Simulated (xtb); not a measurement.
H$_{3}$Si, charge +1, triplet, geometry from GFN2-xTB of the parent state (a state made from the parent by changing its charge; the spin is typed, not shown lowest); GFN1-xTB (xtb).

Input for xtb:
```
$ xtb mol.xyz --gfn 1 --chrg 1 --uhf 2 --json

# file mol.xyz
4

Si     0.00172380     0.00046639     0.05606838
H     -0.01025152     1.41163100    -0.27334508
H      1.21691602    -0.70748096    -0.29344641
H     -1.23079768    -0.71067955    -0.21816587
```

The log (banner, timings and long lists left out):

```
   ID    Z sym.   atoms
    1   14 Si     1
    2    1 H      2-4

           -------------------------------------------------
          |                Calculation Setup                |
           -------------------------------------------------

           -------------------------------------------------
          |                 G F N 1 - x T B                 |
           -------------------------------------------------

          ...................................................
          :                      SETUP                      :
          :.................................................:
          :  # basis functions                  16          :
          :  # atomic orbitals                  15          :
          :  # shells                            9          :
          :  # electrons                         6          :
          :  # halogen bonds                     0          :
          :  max. iterations                   250          :
          :  Hamiltonian                  GFN1-xTB          :
          :  restarted?                      false          :
          :  GBSA solvation                  false          :
          :  PC potential                    false          :
          :  electronic temp.          300.0000000     K    :
          :  accuracy                    1.0000000          :
          :  -> integral cutoff          0.2500000E+02      :
          :  -> integral neglect         0.1000000E-07      :
          :  -> SCF convergence          0.1000000E-05 Eh   :
          :  -> wf. convergence          0.2000000E-04 e    :
          :  Broyden damping             0.4000000          :
          :  net charge                          1          :
          :  unpaired electrons                  2          :
          ...................................................

 iter      E             dE          RMSdq      gap      omega  full diag
   1     -2.7786056 -0.277861E+01  0.397E+00    2.13       0.0  T
   2     -2.7881336 -0.952797E-02  0.179E+00    2.07       1.0  T
   3     -2.7886996 -0.565969E-03  0.378E-01    2.09       1.0  T
   4     -2.7887896 -0.899892E-04  0.133E-01    2.12       1.0  T
   5     -2.7888013 -0.116990E-04  0.654E-02    2.10       1.0  T
   6     -2.7888107 -0.947366E-05  0.262E-03    2.11      19.1  T
   7     -2.7888107 -0.135897E-07  0.104E-03    2.11      48.2  T
   8     -2.7888108 -0.346922E-08  0.207E-04    2.11     241.2  T
   9     -2.7888108 -0.860627E-10  0.246E-06    2.11   20335.6  T
  10     -2.7888108  0.386358E-13  0.116E-08    2.11  100000.0  T

   *** convergence criteria satisfied after 10 iterations ***

 transition dipole moment (au) for excitation:           3           4
     X       Y       Z
   0.0549   0.5927  -0.0066  total (au/Debye):    0.595   1.513
 dE (eV)             :    4.829
 oscillator strength :  0.59281E-01

         :::::::::::::::::::::::::::::::::::::::::::::::::::::
         ::                     SUMMARY                     ::
         :::::::::::::::::::::::::::::::::::::::::::::::::::::
         :: total energy              -2.760065394407 Eh    ::
         :: gradient norm              0.069108323162 Eh/a0 ::
         :: HOMO-LUMO gap              2.106996917073 eV    ::
         ::.................................................::
         :: SCC energy                -2.788810752664 Eh    ::
         :: -> electrostatic           0.124811135750 Eh    ::
         :: repulsion energy           0.029269156202 Eh    ::
         :: dispersion energy         -0.000523797945 Eh    ::
         :: halogen bond corr.         0.000000000000 Eh    ::
         :: add. restraining           0.000000000000 Eh    ::
         :: total charge               1.000000000000 e     ::
         :::::::::::::::::::::::::::::::::::::::::::::::::::::

           -------------------------------------------------
          |                Property Printout                |
           -------------------------------------------------

    * Orbital Energies and Occupations

         #    Occupation            Energy/Eh            Energy/eV
      -------------------------------------------------------------
         1        2.0000           -0.9126624             -24.8348
         2        1.5000           -0.7296327             -19.8543
         3        1.5000           -0.7296327             -19.8543
         4        1.0000           -0.5521746             -15.0254 (HOMO)
         5                         -0.4747439             -12.9184 (LUMO)
         6                         -0.4610816             -12.5467
         7                         -0.4610816             -12.5467
         8                         -0.4211921             -11.4612
         9                         -0.4211921             -11.4612
        10                         -0.3213140              -8.7434
        11                         -0.3213140              -8.7434
        12                         -0.2882854              -7.8446
        13                          0.4322181              11.7613
        14                          1.0688652              29.0853
        15                          1.0688653              29.0853
      -------------------------------------------------------------
                  HL-Gap            0.0774307 Eh            2.1070 eV
             Fermi-level           -0.6215460 Eh          -16.9131 eV

  Mulliken/CM5 charges         n(s)   n(p)   n(d)
     1Si    0.54137  0.28067   1.511  1.559  0.388
     2H     0.15288  0.23978   0.847  0.000  0.000
     3H     0.15288  0.23978   0.847  0.000  0.000
     4H     0.15288  0.23978   0.847  0.000  0.000

Wiberg/Mayer (AO) data.
largest (>0.10) Wiberg bond orders for each atom

 ---------------------------------------------------------------------------
     #   Z sym  total        # sym  WBO       # sym  WBO       # sym  WBO
 ---------------------------------------------------------------------------
     1  14 Si   2.084 --     3 H    0.695     4 H    0.695     2 H    0.695
     2   1 H    0.715 --     1 Si   0.695
     3   1 H    0.715 --     1 Si   0.695
     4   1 H    0.715 --     1 Si   0.695
 ---------------------------------------------------------------------------

Topologies differ in total number of bonds
Writing topology from bond orders to xtbtopo.mol

 dipole moment from electron density (au)
     X       Y       Z
  -0.0251  -0.0068  -0.8173  total (Debye):    2.079

           -------------------------------------------------
          | TOTAL ENERGY               -2.760065394407 Eh   |
          | GRADIENT NORM               0.069108323162 Eh/α |
          | HOMO-LUMO GAP               2.106996917073 eV   |
           -------------------------------------------------

normal termination of xtb
```
